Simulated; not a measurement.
**C5H7N (2-methyl-1H-pyrrole): levels of theory compared**

Aim: a comparison of 5 runs (B2PLYP/cc-pVDZ, CAM-B3LYP/cc-pVDZ, r2SCAN/cc-pVDZ, revPBE/cc-pVDZ, wB97X/cc-pVDZ) of C5H7N (2-methyl-1H-pyrrole). 

Program for the calculation: unnamed code.

40 further runs of the same task are left out: 40 set aside as unsound or not needed. Runs told in other sessions of the task aren't counted.

**1. The molecule**

C5H7N: 13 atoms, total charge 0, spin state singlet. SMILES: `Cc1ccc[nH]1`. The C4–H11 distance was set to 1.942 Å, away from the relaxed value. At this shape a bond of the SMILES string is far longer than usual.

Bond lengths: C1–C2 1.484 Å, C2–C3 1.373 Å, C3–C4 1.418 Å, C4–C5 1.369 Å, C2–N6 1.366 Å, C5–N6 1.366 Å, C1–H7 1.090 Å, C1–H8 1.095 Å, C1–H9 1.095 Å, C3–H10 1.079 Å, C5–H12 1.078 Å, N6–H13 1.004 Å. Some angles: C1–C2–C3 131.1°, C1–C2–N6 122.0°, C3–C2–N6 106.9°, C2–C3–C4 107.9°, C3–C4–C5 107.2°, C4–C5–N6 107.6°, C2–N6–C5 110.5°, C2–C1–H7 109.7°, C2–C1–H8 112.1°, C2–C1–H9 112.1°.

**2. The energy at B2PLYP/cc-pVDZ (run 1)**

Input file job.yaml:

```yaml
crystal:
  periodic: [false, false, false]
  atoms:
    - symbol: C
      position_ang: [-0.834942, -0.728668, 2.452654]
    - symbol: C
      position_ang: [-0.512842, -0.199608, 1.103864]
    - symbol: C
      position_ang: [0.461078, -0.556268, 0.203714]
    - symbol: C
      position_ang: [0.324478, 0.273642, -0.937956]
    - symbol: C
      position_ang: [-0.729722, 1.114602, -0.703026]
    - symbol: N
      position_ang: [-1.226262, 0.817312, 0.534794]
    - symbol: H
      position_ang: [-0.142782, -1.530698, 2.708544]
    - symbol: H
      position_ang: [-1.849072, -1.138468, 2.502104]
    - symbol: H
      position_ang: [-0.750632, 0.040802, 3.227014]
    - symbol: H
      position_ang: [1.193518, -1.334398, 0.355444]
    - symbol: H
      position_ang: [1.415820, 0.241350, -2.543370]
    - symbol: H
      position_ang: [-1.163812, 1.893232, -1.309056]
    - symbol: H
      position_ang: [-2.005222, 1.279382, 0.967324]
basis:
  gaussian: {orbitals: cc-pVDZ}
magnetization: {spin_polarized: false, initial_magnetization: 0}
hamiltonian: {xc: {name: B2PLYP}}
correlation: {frozen_orbitals: {C: 1, H: 0, "N": 1}}
accuracy: high
output: {orbitals: {seedname: orbitals}}
```

The run is started by

```
dft run job.yaml --threads 1 --pin off --max-ram 3480MiB --events-out events.jsonl --progress --plain --runs-dir runs
```

Output:

```text
Warning: RAYON_NUM_THREADS=1 ignored (pool sized by the plan → 1); use --threads N
Functional definition: B2PLYP
  name "B2PLYP"
  parameter a = 0.53
  parameter c = 0.27
  exchange = (1 - a)*b88_x + a*exact_x
  correlation = (1 - c)*lyp_c + c*(mp2_os + mp2_ss)
2903 factors; integrals over basis functions are off by at most 3.5e-9 eV
mean field evaluation 1: about -6763.0476 eV, gradient 4.8e1 eV
mean field evaluation 2: about -6763.8411 eV, gradient 4.7e1 eV
mean field evaluation 4: about -6770.1589 eV, gradient 7.4e0 eV
mean field evaluation 8: about -6770.3151 eV, gradient 9.9e-1 eV
mean field evaluation 16: about -6770.3175 eV, gradient 1.1e-3 eV
mean field -6770.31754831 eV, -248.8045808145 hartree, gradient 8.7e-8 eV, S^2 0.000000; 0 other end points of the search recorded, 0 dependent functions left out; unrestricted orbitals would lower it
6 core orbitals not correlated: weight in the atoms' cores, before any rotation towards them, 1.000 or more for the frozen orbitals, at most 0.000 for the correlated occupied ones
reference -6770.31757751 eV, -248.8045818876 hartree; 16, 16 occupied and 97, 97 virtual orbitals, 2903 factors
second order -28.88422507 eV of doubles, -0.00000000 eV of singles
Total energy: -6778.11631828 eV, -249.0911803247 hartree
```

Wall time 23 s (1 thread of Arm Neoverse V1, shared host); peak memory 0.5 GiB.

**3. A single-point energy at CAM-B3LYP/cc-pVDZ (run 2)**

Input file input.yaml:

```yaml
basis:
  gaussian:
    orbitals: cc-pVDZ
crystal:
  periodic: [false, false, false]
  atoms:
    - {symbol: C, position_ang: [-0.834942, -0.728668, 2.452654]}
    - {symbol: C, position_ang: [-0.512842, -0.199608, 1.103864]}
    - {symbol: C, position_ang: [0.461078, -0.556268, 0.203714]}
    - {symbol: C, position_ang: [0.324478, 0.273642, -0.937956]}
    - {symbol: C, position_ang: [-0.729722, 1.114602, -0.703026]}
    - {symbol: N, position_ang: [-1.226262, 0.817312, 0.534794]}
    - {symbol: H, position_ang: [-0.142782, -1.530698, 2.708544]}
    - {symbol: H, position_ang: [-1.849072, -1.138468, 2.502104]}
    - {symbol: H, position_ang: [-0.750632, 0.040802, 3.227014]}
    - {symbol: H, position_ang: [1.193518, -1.334398, 0.355444]}
    - {symbol: H, position_ang: [1.415820, 0.241350, -2.543370]}
    - {symbol: H, position_ang: [-1.163812, 1.893232, -1.309056]}
    - {symbol: H, position_ang: [-2.005222, 1.279382, 0.967324]}
hamiltonian:
  xc: {name: CAM-B3LYP}
accuracy: high
output: {orbitals: {seedname: orbitals}}
```

The run is started by

```
dft run input.yaml --threads 1 --pin off --max-ram 3480MiB --events-out events.jsonl --progress --plain --runs-dir runs
```

Output:

```text
Warning: RAYON_NUM_THREADS=1 ignored (pool sized by the plan → 1); use --threads N
Functional definition: CAM-B3LYP
  name "CAM-B3LYP"
  parameter alpha = 0.19
  parameter beta = 0.46
  parameter omega = 0.33/bohr
  parameter ac = 0.81
  exchange = (1 - alpha - beta)*b88_x + beta*b88_x_sr(omega) + alpha*exact_x + beta*exact_x_lr(omega)
  correlation = (1 - ac)*vwn5_c + ac*lyp_c
2903 factors; integrals over basis functions are off by at most 3.5e-9 eV
527 factors; integrals over basis functions are off by at most 2.2e-9 eV
mean field evaluation 1: about -6773.9498 eV, gradient 5.1e1 eV
mean field evaluation 2: about -6772.8961 eV, gradient 5.6e1 eV
mean field evaluation 4: about -6781.3424 eV, gradient 3.9e0 eV
mean field evaluation 8: about -6781.6343 eV, gradient 2.4e-1 eV
mean field evaluation 16: about -6781.6345 eV, gradient 1.7e-4 eV
mean field -6781.63450025 eV, -249.2204711273 hartree, gradient 3.1e-8 eV, S^2 0.000000; 0 other end points of the search recorded, 0 dependent functions left out
reference -6781.63452293 eV, -249.2204719605 hartree; 22, 22 occupied and 97, 97 virtual orbitals, 2903 factors
Total energy: -6781.63452293 eV, -249.2204719605 hartree
```

Run time: 17 s. Hardware: 1 thread of Arm Neoverse V1, shared host; peak memory 0.57 GiB.

Runs 3 to 4 aren't shown in full; the table further down has their settings and results.

**4. The energy at wB97X/cc-pVDZ (run 5)**

Input file in.yaml:

```yaml
crystal:
  periodic: [false, false, false]
  atoms:
    - {symbol: C, position_ang: [-0.834942, -0.728668, 2.452654]}
    - {symbol: C, position_ang: [-0.512842, -0.199608, 1.103864]}
    - {symbol: C, position_ang: [0.461078, -0.556268, 0.203714]}
    - {symbol: C, position_ang: [0.324478, 0.273642, -0.937956]}
    - {symbol: C, position_ang: [-0.729722, 1.114602, -0.703026]}
    - {symbol: "N", position_ang: [-1.226262, 0.817312, 0.534794]}
    - {symbol: H, position_ang: [-0.142782, -1.530698, 2.708544]}
    - {symbol: H, position_ang: [-1.849072, -1.138468, 2.502104]}
    - {symbol: H, position_ang: [-0.750632, 0.040802, 3.227014]}
    - {symbol: H, position_ang: [1.193518, -1.334398, 0.355444]}
    - {symbol: H, position_ang: [1.415820, 0.241350, -2.543370]}
    - {symbol: H, position_ang: [-1.163812, 1.893232, -1.309056]}
    - {symbol: H, position_ang: [-2.005222, 1.279382, 0.967324]}
basis:
  gaussian:
    orbitals: cc-pVDZ
hamiltonian:
  xc: {name: wB97X}
output: {orbitals: {seedname: orbitals}}
accuracy: high
```

The run is started by

```
dft run in.yaml --threads 1 --pin off --max-ram 3480MiB --events-out events.jsonl --progress --plain --runs-dir runs
```

Output:

```text
Warning: RAYON_NUM_THREADS=1 ignored (pool sized by the plan → 1); use --threads N
Functional definition: wB97X
  name "wB97X"
  parameter omega = 0.3/bohr
  parameter cx = 0.157706
  parameter cx1 = 0.726479
  parameter cx2 = 1.04760
  parameter cx3 = -5.70635
  parameter cx4 = 13.2794
  parameter css1 = -4.33879
  parameter css2 = 18.2308
  parameter css3 = -31.7430
  parameter css4 = 17.2901
  parameter cos1 = 2.37031
  parameter cos2 = -11.3995
  parameter cos3 = 6.58405
  parameter cos4 = -3.78132
  exchange = spin_sum(e_x_unif_sr(omega)*poly(b97_u_x, 1 - cx, cx1, cx2, cx3, cx4)) + cx*exact_x_sr(omega)
      + exact_x_lr(omega)
  correlation = spin_sum(e_c_pw_same_spin*poly(b97_u_same, 1, css1, css2, css3, css4))
      + integral(e_c_pw_opposite_spin*poly(b97_u_opposite, 1, cos1, cos2, cos3, cos4))
2903 factors; integrals over basis functions are off by at most 3.5e-9 eV
459 factors; integrals over basis functions are off by at most 2.5e-9 eV
mean field evaluation 1: about -6778.6528 eV, gradient 4.1e1 eV
mean field evaluation 2: about -6780.3283 eV, gradient 3.5e1 eV
mean field evaluation 4: about -6783.4866 eV, gradient 2.5e0 eV
mean field evaluation 8: about -6783.7179 eV, gradient 1.5e-1 eV
mean field evaluation 16: about -6783.7181 eV, gradient 3.0e-4 eV
mean field -6783.71805633 eV, -249.2970404009 hartree, gradient 4.2e-8 eV, S^2 0.000000; 0 other end points of the search recorded, 0 dependent functions left out
reference -6783.71805300 eV, -249.2970402785 hartree; 22, 22 occupied and 97, 97 virtual orbitals, 2903 factors
Total energy: -6783.71805300 eV, -249.2970402785 hartree
```

It took 47 s on 1 thread of Arm Neoverse V1, shared host; peak memory 0.78 GiB.

**5. All runs side by side**

```tsv
run	level	frozen core orbitals	energy (Eh)	HOMO energy (eV)	LUMO energy (eV)	HOMO–LUMO gap (eV)	wall time
1	B2PLYP/cc-pVDZ	6	-249.091180	-6.65	-0.11	6.54	23 s
2	CAM-B3LYP/cc-pVDZ	–	-249.220472	-7.11	-0.30	6.81	17 s
3	r2SCAN/cc-pVDZ	–	-249.225885	-5.04	-2.38	2.66	22 s
4	revPBE/cc-pVDZ	–	-249.309159	-4.80	-2.44	2.36	13 s
5	wB97X/cc-pVDZ	–	-249.297040	-8.13	0.74	8.87	47 s
```

**6. What came out**

| quantity | value |
| --- | --- |
| run 5: total energy | -249.29704 Eh |
| run 5: HOMO energy | -8.13 eV |
| run 5: LUMO energy | 0.74 eV |
| run 5: HOMO–LUMO gap | 8.87 eV |

What this shows: The HOMO–LUMO gap runs from 2.36 eV (revPBE/cc-pVDZ) to 8.87 eV (wB97X/cc-pVDZ). Totals of different functionals can't be ranked against each other. In run 1 the log says that unrestricted orbitals would lower the reference, so the values rest on an unstable closed-shell determinant (other closed-shell runs at this shape may share the fault). In all runs a closed-shell determinant meets a far-stretched bond; if it breaks into open shells, such a determinant describes it badly, and no broken-symmetry solution was shown. All runs together took 2 min, the longest 47 s.
